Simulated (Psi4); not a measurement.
# C5H12O (3-methyl-1-butanol): TPSSh/6-31G(d) (spherical functions), part 2 of 2

Psi4 1.11. Earlier steps stand in the parts before.

### Step 3. The doublet cation at the same level

calc.in

```
memory 1.6 GB

molecule {
  1 2
  C
  C 1 1.521487
  C 2 1.521712 1 110.7215
  C 2 1.526392 1 110.19733 3 -124.56516
  C 4 1.516966 2 115.21606 1 -173.90962
  O 5 1.413975 4 113.29087 2 57.46052
  H 1 1.092945 2 111.28467 3 -57.89226
  H 1 1.095085 7 107.59575 2 -121.59214
  H 1 1.093466 7 107.86508 8 -115.85179
  H 2 1.096144 1 108.33055 7 60.23064
  H 3 1.091677 2 112.048 10 56.3504
  H 3 1.095356 11 108.02254 2 -122.33176
  H 3 1.092823 11 107.40293 12 -115.78733
  H 4 1.098132 5 108.32329 6 -179.61914
  H 4 1.098626 14 105.86858 5 -116.36044
  H 5 1.098808 6 110.7751 4 -123.44932
  H 5 1.092306 16 106.86105 6 114.40264
  H 6 0.960795 5 108.17881 17 -178.46022
  symmetry c1
}

set basis 6-31G*
set reference uks
set puream true
set e_convergence 1e-09
set d_convergence 1e-08
set scf_type pk
set dft_radial_points 99
set dft_spherical_points 590
set maxiter 100

E, wfn = gradient("tpssh", return_wfn=True)
oeprop(wfn, "MAYER_INDICES", "MULLIKEN_CHARGES", "DIPOLE")
print_variables()
```

Launch:

```
$ psi4 -n 1 calc.in calc.out
```

calc.out:

```text
Psi4 1.11 release

gradient() will perform analytic gradient computation.

   => Loading Basis Set <=

    Name: 6-31G*
    Role: ORBITAL
    Keyword: BASIS

         ---------------------------------------------------------
                                   SCF
                              UKS Reference
                        1 Threads,   1525 MiB Core
         ---------------------------------------------------------

  ==> Geometry <==

    Molecular point group: c1
    Full point group: C1

    Geometry (in Angstrom), charge = 1, multiplicity = 2:

       Center              X                  Y                   Z               Mass
    ------------   -----------------  -----------------  -----------------  -----------------
         C            0.398863861322    -0.366264440882    -2.240535247071    12.000000000000
         C            0.398863861322    -0.366264440882    -0.719048247071    12.000000000000
         C            0.398863861322    -1.789538907911    -0.180627219949    12.000000000000
[... 14 lines of this table left out ...]
         H            0.434435473722     2.131015815694     1.405063981627     1.007825032230

  Running in c1 symmetry.

  Rotational constants: A =      0.19068  B =      0.06763  C =      0.06086 [cm^-1]
  Rotational constants: A =   5716.36078  B =   2027.49675  C =   1824.58778 [MHz]
  Nuclear repulsion =  259.440733128998886

  Charge       = 1
  Multiplicity = 2
  Electrons    = 49
  Nalpha       = 25
  Nbeta        = 24

  ==> Algorithm <==

  SCF Algorithm Type is PK.
  DIIS enabled.
  MOM disabled.
  Fractional occupation disabled.
  Guess Type is SAD.
  Energy threshold   = 1.00e-09
  Density threshold  = 1.00e-08
  Integral threshold = 1.00e-12

  ==> Primary Basis <==

  Basis Set: 6-31G*
    Blend: 6-31G*
    Number of shells: 60
    Number of basis functions: 108
    Number of Cartesian functions: 114
    Spherical Harmonics?: true
    Max angular momentum: 2

  ==> DFT Potential <==

   => LibXC <=

    Version 7.1.2

   => Composite Functional: TPSSH <=

    TPSSh Hyb-GGA Exchange-Correlation Functional

    Deriv               =              1
    GGA                 =           TRUE
    Meta                =           TRUE

    Exchange Hybrid     =           TRUE
    MP2 Hybrid          =          FALSE

   => Exchange Functionals <=

    0.9000   Tao, Perdew, Staroverov & Scuseria

   => Exact (HF) Exchange <=

    0.1000               HF

   => Correlation Functionals <=

    1.0000   Tao, Perdew, Staroverov & Scuseria

   => LibXC Density Thresholds  <==

    XC_HYB_MGGA_XC_TPSSH:  1.00E-15

   => Molecular Quadrature <=

    Radial Scheme          =       TREUTLER
    Pruning Scheme         =           NONE
    Nuclear Scheme         =       TREUTLER

    Blocking Scheme        =         OCTREE
    BS radius alpha        =              1
    Pruning alpha          =              1
    Radial Points          =             99
    Spherical Points       =            590
    Total Points           =         969064
    Total Blocks           =           6591
    Max Points             =            256
    Max Functions          =            106
    Weights Tolerance      =       1.00E-15

  ==> Integral Setup <==

  Using in-core PK algorithm.
   Calculation information:
      Number of atoms:                  18
      Number of AO shells:              60
      Number of primitives:            138
      Number of atomic orbitals:       114
      Number of basis functions:       108

      Integral cutoff                 1.00e-12
      Number of threads:                 1

  Performing in-core PK
  Using 34650882 doubles for integral storage.
  We computed 1504296 shell quartets total.
  Whereas there are 1675365 unique shell quartets.

  ==> DiskJK: Disk-Based J/K Matrices <==

    J tasked:                  Yes
    K tasked:                  Yes
    wK tasked:                  No
    Memory [MiB]:             1037
    Schwarz Cutoff:          1E-12

  Cached 1.7% of DFT collocation blocks in 0.102 [GiB].

  Minimum eigenvalue in the overlap matrix is 4.1975436837E-03.
  Reciprocal condition number of the overlap matrix is 7.3310908775E-04.
    Using symmetric orthogonalization.

  ==> Pre-Iterations <==

  SCF Guess: Superposition of Atomic Densities via on-the-fly atomic UHF (no occupation information).

   -------------------------
    Irrep   Nso     Nmo
   -------------------------
     A        108     108
   -------------------------
    Total     108     108
   -------------------------

  ==> Iterations <==

                        Total Energy        Delta E     RMS |[F,P]|

   @UKS iter SAD:  -272.21682173219421   -2.72217e+02   0.00000e+00
   @UKS iter   1:  -272.23279584775867   -1.59741e-02   7.82861e-03 ADIIS/DIIS
   @UKS iter   2:  -271.59158683845817    6.41209e-01   1.21017e-02 ADIIS/DIIS
   @UKS iter   3:  -272.52623214694466   -9.34645e-01   4.23525e-03 ADIIS/DIIS
   @UKS iter   4:  -272.60760754650977   -8.13754e-02   2.23992e-03 ADIIS/DIIS
   @UKS iter   5:  -272.63232181057680   -2.47143e-02   7.14745e-04 ADIIS/DIIS
   @UKS iter   6:  -272.63540518804513   -3.08338e-03   2.51921e-04 ADIIS/DIIS
   @UKS iter   7:  -272.63560457523033   -1.99387e-04   1.67752e-04 ADIIS/DIIS
   @UKS iter   8:  -272.63579571188740   -1.91137e-04   5.74019e-05 DIIS
   @UKS iter   9:  -272.63582245955735   -2.67477e-05   1.14108e-05 DIIS
   @UKS iter  10:  -272.63582647006893   -4.01051e-06   5.70699e-06 DIIS
   @UKS iter  11:  -272.63582764553411   -1.17547e-06   3.07655e-06 DIIS
   @UKS iter  12:  -272.63582791895175   -2.73418e-07   1.99162e-06 DIIS
   @UKS iter  13:  -272.63582797748961   -5.85379e-08   6.61058e-07 DIIS
   @UKS iter  14:  -272.63582798646155   -8.97194e-09   2.97245e-07 DIIS
   @UKS iter  15:  -272.63582798799189   -1.53034e-09   1.25388e-07 DIIS
   @UKS iter  16:  -272.63582798838161   -3.89718e-10   7.04440e-08 DIIS
   @UKS iter  17:  -272.63582798848125   -9.96465e-11   2.36634e-08 DIIS
   @UKS iter  18:  -272.63582798850149   -2.02363e-11   1.12269e-08 DIIS
   @UKS iter  19:  -272.63582798850337   -1.87583e-12   1.11457e-08 DIIS
   @UKS iter  20:  -272.63582798850496   -1.59162e-12   2.57973e-09 DIIS
  Energy and wave function converged.
[... 8 lines left out ...]
   @Spin Contamination Metric:   3.028427198E-03
   @S^2 Expected:                7.500000000E-01
   @S^2 Observed:                7.530284272E-01
   @S   Expected:                5.000000000E-01
   @S   Observed:                5.000000000E-01
[... 37 lines left out ...]
    Final Occupation by Irrep:
[... 6 lines left out ...]
  @UKS Final Energy:  -272.63582798850496
[... 3 lines left out ...]
    Nuclear Repulsion Energy =            259.4407331289988861
    One-Electron Energy =                -871.6106057267559208
    Two-Electron Energy =                 375.6888181839373715
    DFT Exchange-Correlation Energy =     -36.1547735746853007
    Empirical Dispersion Energy =           0.0000000000000000
    VV10 Nonlocal Energy =                  0.0000000000000000
    Total Energy =                       -272.6358279885049569
[... 23 lines left out ...]
 Dipole X            :          0.3292354           -0.8806970           -0.5514616
 Dipole Y            :          3.8489648           -2.8480528            1.0009120
 Dipole Z            :          4.7723407           -4.4665450            0.3057957
[... 94 lines left out ...]
    Weights Tolerance      =       1.00E-15
[... 22 lines left out ...]
 Dipole X            :          0.3292354           -0.8806970           -0.5514616
 Dipole Y            :          3.8489648           -2.8480528            1.0009120
 Dipole Z            :          4.7723407           -4.4665450            0.3057957
[... 42 lines left out ...]
                16                  17                  18

    1     0.00618495091609     0.00011253210515     0.00014738226452
    2     0.00757035498609    -0.00071017139099     0.00040213049400
    3     0.00488180504436     0.00636077365768     0.00009825824461
[... 14 lines of this table left out ...]
   18    -0.00074550161862     0.00878008254622     0.00000000000000

  Alpha Contribution:
  Irrep: 1 Size: 18 x 18

                 1                   2                   3                   4                   5

    1     0.00000000000000     0.49948386455981    -0.00881641057748    -0.00388407042149     0.00313478006287
    2     0.49948386455981     0.00000000000000     0.49656702884733     0.48713290337417    -0.00484060679510
    3    -0.00881641057748     0.49656702884733     0.00000000000000    -0.00740432251440     0.00240572639469
[... 14 lines of this table left out ...]
   18     0.00008192272656     0.00018940628729     0.00004933090404     0.00120488078276     0.00000897222191

                 6                   7                   8                   9                  10

    1     0.00008835298582     0.46596037836766     0.46395456998093     0.46388853667524    -0.00701191300226
    2     0.00148209586470    -0.00245560477156    -0.00270465995186    -0.00248098044972     0.45722909725603
    3     0.00010463026417     0.00014297693065     0.00003438026130     0.00342885345762    -0.00766433445909
[... 14 lines of this table left out ...]
   18     0.35437099627481     0.00000397678555     0.00002282630529    -0.00000046289600     0.00017019031147

                11                  12                  13                  14                  15

    1     0.00318189470114    -0.00008285875904     0.00021184537213     0.00036580326270     0.00096638178646
    2    -0.00269104008412    -0.00306699478870    -0.00217609360307    -0.00421123825944    -0.00585429167093
    3     0.46577230623356     0.46586978151213     0.46526324695438     0.00030575432773     0.00427947833929
[... 14 lines of this table left out ...]
   18    -0.00000859844227     0.00001641480956     0.00000189987758     0.00014744951997     0.00180141748851

                16                  17                  18

    1     0.00066343593236     0.00006272446604     0.00008192272656
    2     0.00338769002797    -0.00029797051402     0.00018940628729
    3     0.00031084013635     0.00331376221654     0.00004933090404
[... 14 lines of this table left out ...]
   18    -0.00041951167892     0.00436985158892     0.00000000000000

  Beta Contribution:
  Irrep: 1 Size: 18 x 18

                 1                   2                   3                   4                   5

    1     0.00000000000000     0.46854728082832    -0.00472582484973     0.01695010406079     0.00688392145091
    2     0.46854728082832     0.00000000000000     0.50777343697516     0.42165392656183     0.00745337521496
    3    -0.00472582484973     0.50777343697516     0.00000000000000    -0.00116123342767     0.00553908601091
[... 14 lines of this table left out ...]
   18     0.00006545953796     0.00021272420671     0.00004892734057     0.00108127493483    -0.00029529443417

                 6                   7                   8                   9                  10

    1     0.05805908926119     0.41236880466848     0.45083545727919     0.46003515616290    -0.00543917297895
    2     0.06459078724522     0.00399574470769     0.00009566795081    -0.00243346936253     0.43425071238666
    3     0.01969483735611     0.00201290529134     0.00034278799393     0.00272234146234    -0.00762331343328
[... 14 lines of this table left out ...]
   18     0.36525593844198     0.00000086601556     0.00002592852034     0.00000040630113     0.00019050421565

                11                  12                  13                  14                  15

    1     0.00149694422260     0.00168671807939     0.00050090111921     0.00041403587386     0.00075771505684
    2    -0.00150367892539    -0.00202893199485     0.00205979411271    -0.00423025149738    -0.00591121465169
    3     0.45473738938728     0.45199327845326     0.44226992681267     0.00062907970034     0.00407206987984
[... 14 lines of this table left out ...]
   18    -0.00001175735365     0.00001906765974     0.00000215014646     0.00014112960977     0.00179154372343

                16                  17                  18

    1     0.00552151498373     0.00004980763911     0.00006545953796
    2     0.00418266495812    -0.00041220087697     0.00021272420671
    3     0.00457096490801     0.00304701144115     0.00004892734057
[... 14 lines of this table left out ...]
   18    -0.00032598993970     0.00441023095730     0.00000000000000

  Atomic Valences:

 #  #
 Irrep: 1
      1:    3.756257150515278
      2:    3.812988973168151
      3:    3.769906700531058
      4:    3.678422152664147
      5:    3.620388394431287
      6:    2.052709392925259
      7:    0.903528197988947
      8:    0.914605031194249
      9:    0.915670188341646
     10:    0.906157748884720
     11:    0.919342532568156
     12:    0.917914439231779
     13:    0.912923530403338
     14:    0.904560267432424
     15:    0.909619979855106
     16:    0.861006245179565
     17:    0.894088271695618
     18:    0.734624072750964

  Variable Map:
  ----------------------------------------------------------------------------
  "CURRENT ENERGY"              =>    -272.635827988505
  "CURRENT REFERENCE ENERGY"    =>    -272.635827988505
  "DD SOLVATION ENERGY"         =>       0.000000000000
  "DFT FUNCTIONAL TOTAL ENERGY" =>    -272.635827988505
  "DFT TOTAL ENERGY"            =>    -272.635827988505
  "DFT VV10 ENERGY"             =>       0.000000000000
  "DFT XC ENERGY"               =>     -36.154773574685
  "GRID ELECTRONS ALPHA"        =>      25.000004066753
  "GRID ELECTRONS BETA"         =>      24.000004261732
  "GRID ELECTRONS TOTAL"        =>      49.000008328484
  "NUCLEAR REPULSION ENERGY"    =>     259.440733128999
  "ONE-ELECTRON ENERGY"         =>    -871.610605726756
  "PCM POLARIZATION ENERGY"     =>       0.000000000000
  "PE ENERGY"                   =>       0.000000000000
  "SCF ITERATION ENERGY"        =>    -272.635827988505
  "SCF ITERATIONS"              =>      20.000000000000
  "SCF TOTAL ENERGY"            =>    -272.635827988505
  "TWO-ELECTRON ENERGY"         =>     375.688818183937
  "XC GRID RADIAL POINTS"       =>      99.000000000000
  "XC GRID SPHERICAL POINTS"    =>     590.000000000000
  "XC GRID TOTAL POINTS"        =>  969064.000000000000

  Array Variable Map:
  ----------------------------------------------------------------------------
  "CURRENT DIPOLE"              =>      -0.551461641047 ... 0.305795716120 1 by 3
  "CURRENT GRADIENT"            =>       0.020322125121 ... 0.007136070471 18 by 3
  "DFT TOTAL GRADIENT"          =>       0.020322125121 ... 0.007136070471 18 by 3
  "DIPOLE"                      =>      -0.551461641047 ... 0.305795716120 1 by 3
  "SCF DIPOLE"                  =>      -0.551461641047 ... 0.305795716120 1 by 3
  "SCF TOTAL ENERGIES"          =>    -272.216821732194 ... -272.635827988505 1 by 21
  "SCF TOTAL GRADIENT"          =>       0.020322125121 ... 0.007136070471 18 by 3

    Psi4 run time: 0:06:24.13
```

It took 6.4 min on 1 thread of Intel Xeon Platinum 8375C at 2.90GHz (Ice Lake), shared host; peak memory 0.67 GiB.

### Step 4. Summary of results

This closing draws on all 2 parts.

Level: TPSSh/6-31G* (spherical functions).

| quantity | value |
| --- | --- |
| singlet C5H12O: total energy | -272.98469 Eh |
| singlet C5H12O: dipole moment | 1.49 D |
| singlet C5H12O: HOMO energy | -6.49 eV |
| singlet C5H12O: LUMO energy | 2.00 eV |
| singlet C5H12O: HOMO–LUMO gap | 8.49 eV |
| singlet C5H12O: largest force on an atom | 0.745 eV/Å |
| doublet cation: total energy | -272.63583 Eh |
| doublet cation: HOMO energy (highest over α and β) | -13.29 eV |
| doublet cation: LUMO energy (lowest over α and β) | -12.20 eV |
| doublet cation: ⟨S²⟩ | 0.753 |
| doublet cation: largest force on an atom | 2.724 eV/Å |
| vertical ionisation energy (to the doublet cation) | 9.493 eV |

In words: Removing an electron at fixed nuclei costs 9.49 eV (916 kJ/mol). The largest force (singlet C5H12O) is 0.74 eV/Å: the shape isn't a stationary point for this species at this level. The negative HOMO energy of the first species, 6.49 eV, lies 3.00 eV below that difference. Mulliken charges (doublet cation) run from -0.51 on C3 to +0.48 on H18.
